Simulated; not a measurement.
Reaction (substitution at a C–C bond): `CCO` + `O=CO` → `O=COCO` + CH₄

Computed with an electronic-structure code on PBE0-D4/def2-TZVP structures; ΔE is electronic, products minus reactants. CCSD(T)/CBS adds triple-zeta CCSD(T) − MP2 to the extrapolated MP2 energy (def2 sets, frozen cores). This one scheme is used for every species. DFT in def2-TZVPP. Each species was taken in one conformer, which may not be the lowest.

```tsv
species	CAM-B3LYP energy (Eh)
`CCO`	-155.03413
`O=CO`	-189.78126
`O=COCO`	-304.31244
CH₄	-40.50483
```

Question: Work out ΔE.

Answer: ΔE = (-304.31244) + (-40.50483) − (-155.03413) − (-189.78126) = -0.00188 Eh = -4.9 kJ/mol. CCSD(T)/CBS gives -1.3 kJ/mol.

Largest T1 diagnostic among the species: 0.016.

Leaving LDA and LC-ωPBE aside and taking each functional with its dispersion term where it has one, the values, not all of them listed here, spread over 7.0 kJ/mol, from r2SCAN-D4 to HSE06-D4. LDA lies −7.6 kJ/mol from PBE without D4. At CCSD(T), def2-SVP lies −8.7 kJ/mol from the extrapolated value and def2-TZVPP −3.0 kJ/mol.

Wall-clock times of runs on species here (5 to 9 atoms): CCSD(T)/def2-SVP single point (4 runs), 0.2 to 9.5 s each; PBE0-D4/def2-TZVP vibrational analysis (4 runs), 1.7 s to 4.2 min each. They ran on 2 threads of AMD EPYC or Intel Xeon Platinum 8259CL (where recorded). Some hosts were shared, and the program was a development build.
